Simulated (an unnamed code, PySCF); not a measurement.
Wanted: the gas-phase enthalpy of formation of COC(C)OC at 298 K. Reaction (SMILES): COC(C)OC + 2 C (CH4) + 2 O (H2O) -> CC (C2H6) [ethane] + 4 CO (CH4O) [methanol]; bond separation energy.

Geometries: B3LYP-D3(BJ)/def2-TZVP minima from the unnamed code, one conformer each, not searched for the lowest. Correlated levels leave the core frozen unless marked. Open shells are spin-unrestricted. No spin-orbit coupling. Non-relativistic. CBS(X,Y): correlation extrapolated as X^-3; Hartree-Fock from the larger set. [CCSD(T)-MP2]/basis is that difference in the basis named. Thermal terms are rigid-rotor harmonic-oscillator values from B3LYP-D3(BJ) frequencies (unnamed code or PySCF) at 298.15 K and 1 atm. 1 Eh = 627.5095 kcal/mol. PBE is always shown; the other two functionals were drawn at random. The atomisation route leaves out scalar relativity and anharmonic zero-point terms, the atoms' spin-orbit terms, and in the frozen-core level the core correlation. Atomic data: G2/97 table in ASE.

Tabulated enthalpies of formation of the partners: C (CH4) -17.8 kcal/mol, ATcT 1.112; CC (C2H6) -20.0 kcal/mol, ATcT 1.112; CO (CH4O) -48.0 kcal/mol, ATcT 1.112; O (H2O) -57.8 kcal/mol, ATcT 1.112. G2/97 and CRC values are older and not checked against later work.

```json
[
 {"level": "PBE/def2-TZVPD (unnamed code)", "computed ΔH of the reaction (kcal/mol)": "26.3", "ΔHf by atomisation and measured atoms (kcal/mol)": "-115.9"},
 {"level": "r2SCAN-D4/def2-TZVPD (unnamed code + dftd4)", "computed ΔH of the reaction (kcal/mol)": "31.0", "ΔHf by atomisation and measured atoms (kcal/mol)": "-92.6"},
 {"level": "wB97M-V/def2-TZVPD (unnamed code)", "computed ΔH of the reaction (kcal/mol)": "29.6", "ΔHf by atomisation and measured atoms (kcal/mol)": "-92.9"},
 {"level": "RI-MP2/CBS(cc-pVTZ,cc-pVQZ)+[CCSD(T)-MP2]/cc-pVTZ (unnamed code)", "computed ΔH of the reaction (kcal/mol)": "30.5", "ΔHf by atomisation and measured atoms (kcal/mol)": "-92.5"}
]
```

Problem. Derive ΔHf from the reaction at each level, and compare how far the levels part by the two routes.

Solution. 
The partners sum to -60.8 kcal/mol (products minus other reactants), so ΔHf = (-60.8 - ΔH):
- PBE/def2-TZVPD: -87.1; errors +6.0 by the reaction, -22.8 by atomisation
- r2SCAN-D4/def2-TZVPD: -91.8; errors +1.3 by the reaction, +0.5 by atomisation
- wB97M-V/def2-TZVPD: -90.4; errors +2.7 by the reaction, +0.2 by atomisation
- RI-MP2/CBS(cc-pVTZ,cc-pVQZ)+[CCSD(T)-MP2]/cc-pVTZ: -91.3; errors +1.8 by the reaction, +0.6 by atomisation
All levels span 4.7 kcal/mol by the reaction and 23.4 by atomisation; without PBE they span 1.4 and 0.4. The errors are against the measured -93.1 kcal/mol (CRC Handbook).
